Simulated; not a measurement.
Chalcopyrite AgGaSe2 was calculated with PBE0 (PAW).

Numerical settings: plane-wave cutoff 520 eV, 6×6×6 k mesh, Fermi–Dirac smearing 0.01 eV, no spin polarisation, scalar-relativistic PAW data made under PBE.

Starting structure:

```
AgGaSe2
1.0
   -2.99500     2.99500     5.44000
    2.99500    -2.99500     5.44000
    2.99500     2.99500    -5.44000
Ga Ag Se
2 2 4
Direct
  0.50000   0.50000   0.00000
  0.25000   0.75000   0.50000
  0.00000   0.00000   0.00000
  0.75000   0.25000   0.50000
  0.87500   0.83500   0.46000
  0.16500   0.62500   0.04000
  0.37500   0.41500   0.54000
  0.58500   0.12500   0.96000
```

Problem. Into what structure does the relaxation of cell and atoms lead at this level, with the symmetry of the start kept?

Solution. The volume goes up by 2.8 %; final space group I-42d.
```
AgGaSe2
1.0
   -3.01275     3.01275     5.52402
    3.01275    -3.01275     5.52402
    3.01275     3.01275    -5.52402
Ga Ag Se
2 2 4
Direct
  0.50000   0.50000   0.00000
  0.25000   0.75000   0.50000
  0.00000   0.00000   0.00000
  0.75000   0.25000   0.50000
  0.87500   0.84119   0.46619
  0.15881   0.62500   0.03381
  0.37500   0.40881   0.53381
  0.59119   0.12500   0.96619
```
